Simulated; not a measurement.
A structure relaxed at PBE0-D4/def2-TZVP, charge 0, multiplicity 1:

```csv
atom,x (Å),y (Å),z (Å)
N1,0.553,-0.760,2.163
C2,0.192,-0.263,1.187
C3,-0.263,0.364,0.010
C4,0.070,-0.099,-1.183
O5,0.345,-0.482,-2.228
H6,-0.897,1.241,0.050
```

Give its formula and SMILES.

C3HNO, `N#CC=C=O`.

Point group (tolerance 0.08 Å, 0.16 Å for H)?

Cs.

Summarise the bond lengths by kind.

1 × C–N 1.153 Å; 2 × C–C 1.322 to 1.409 Å; 1 × C–H 1.083 Å; 1 × C–O 1.147 Å.

Computed with an electronic-structure code.

Wall time of a run on this molecule: PBE0-D4/def2-TZVP vibrational analysis, 32 s. It ran on 4 threads of Arm Neoverse V1. Shared host; development build.
